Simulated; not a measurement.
A nudged elastic band was laid between two geometries of CH6Si + H3P (12 atoms, charge 0, multiplicity 1).

The calculation used RKS B3LYP-D4/def2-SVP.

- movable images: 9
- climbing image: yes
- spring: 5.0 eV/Å²
- optimiser: quadratic models (default)
- start path: through a guess of the saddle point
- force threshold: 0.05 eV/Å
- iteration limit: 60
- end points: relaxed

First end point:

```xyz
12
Properties=species:S:1:pos:R:3
Si 0.427 -0.079 0.105
C 0.581 -0.182 1.983
H -0.400 -0.366 2.448
H 1.258 -1.000 2.276
H 0.984 0.757 2.395
H 1.764 0.148 -0.520
H -0.473 1.046 -0.290
H -0.142 -1.345 -0.445
P -3.471 0.686 0.928
H -2.801 -0.565 0.758
H -4.387 0.152 1.889
H -2.557 1.130 1.932
```

Last end point:

```xyz
12
Properties=species:S:1:pos:R:3
Si -0.609 0.069 -0.709
C 0.040 -0.080 3.157
H 0.861 -0.168 3.883
H 0.134 -0.875 2.403
H 0.092 0.902 2.664
H 0.514 0.899 -0.189
H -0.660 0.206 -2.194
H -0.353 -1.361 -0.366
P -2.565 0.889 0.129
H -3.345 -0.186 -0.401
H -2.403 0.265 1.404
H -0.923 -0.177 3.677
```

(1) Which bonds break or form, and what moves?

(2) Give the energies along the band, and the barrier.

(3) What is the geometry of the highest image?

Results:

(1) Bonds broken: Si1–C2, P9–H12. Bonds formed: Si1–P9, C2–H12. CH6Si + H3P becomes CH4 + H5PSi.

(2) The forces met the threshold. The highest image is number 4 of 0 to 10, 3.22 eV above the first end and 3.47 eV above the last; the last end lies 0.25 eV below the first. Beside the main top the profile has a ripple of under 15 meV (maxima at images 4, 8), which may be a very shallow well or noise. A structure lower than the first end lies on the path between it and the top, so the climb from that side starts below the end, which may itself be a saddle point or a shallow side well. Neighbouring images differ by up to 2.9 eV, so the band resolves the path poorly. A vibrational analysis at the climbing image gives one clearly imaginary mode, 1411i cm⁻¹: a first-order saddle point. The orbitals stay closed-shell, which can raise the energy where a bond breaks towards radicals; this wasn't checked here.

```json
{"image": "0", "path coordinate (Å)": "0.00", "energy (eV)": "0.00", "Si1–C2 (Å)": "1.89", "P9–H12 (Å)": "1.43", "Si1–P9 (Å)": "4.06"}
{"image": "1", "path coordinate (Å)": "1.38", "energy (eV)": "-0.01", "Si1–C2 (Å)": "1.89", "P9–H12 (Å)": "1.43", "Si1–P9 (Å)": "4.26"}
{"image": "2", "path coordinate (Å)": "2.76", "energy (eV)": "0.00", "Si1–C2 (Å)": "1.89", "P9–H12 (Å)": "1.43", "Si1–P9 (Å)": "4.20"}
{"image": "3", "path coordinate (Å)": "4.13", "energy (eV)": "0.27", "Si1–C2 (Å)": "1.91", "P9–H12 (Å)": "1.43", "Si1–P9 (Å)": "3.55"}
{"image": "4", "path coordinate (Å)": "5.51", "energy (eV)": "3.22", "Si1–C2 (Å)": "2.22", "P9–H12 (Å)": "1.98", "Si1–P9 (Å)": "2.80"}
{"image": "5", "path coordinate (Å)": "6.72", "energy (eV)": "0.84", "Si1–C2 (Å)": "2.93", "P9–H12 (Å)": "2.23", "Si1–P9 (Å)": "2.37"}
{"image": "6", "path coordinate (Å)": "7.94", "energy (eV)": "-0.15", "Si1–C2 (Å)": "3.60", "P9–H12 (Å)": "2.54", "Si1–P9 (Å)": "2.29"}
{"image": "7", "path coordinate (Å)": "9.15", "energy (eV)": "-0.25", "Si1–C2 (Å)": "4.10", "P9–H12 (Å)": "3.14", "Si1–P9 (Å)": "2.28"}
{"image": "8", "path coordinate (Å)": "10.37", "energy (eV)": "-0.24", "Si1–C2 (Å)": "3.94", "P9–H12 (Å)": "3.49", "Si1–P9 (Å)": "2.28"}
{"image": "9", "path coordinate (Å)": "11.58", "energy (eV)": "-0.25", "Si1–C2 (Å)": "3.85", "P9–H12 (Å)": "3.78", "Si1–P9 (Å)": "2.28"}
{"image": "10", "path coordinate (Å)": "12.80", "energy (eV)": "-0.25", "Si1–C2 (Å)": "3.92", "P9–H12 (Å)": "4.05", "Si1–P9 (Å)": "2.28"}
```

(3) 
```xyz
12
Properties=species:S:1:pos:R:3
Si -0.305 -0.003 0.143
C 0.199 0.133 2.302
H -0.424 0.225 3.209
H 0.712 -0.838 2.313
H 0.908 0.970 2.253
H 1.196 -0.113 0.001
H -0.630 1.203 -0.666
H -0.810 -1.339 -0.253
P -2.865 0.502 1.151
H -3.135 0.204 -0.220
H -3.095 -0.852 1.568
H -0.966 0.290 1.656
```

Run time: 8 min on 2 threads of Arm Neoverse V2, with other jobs on the host, peak memory 0.21 GiB.
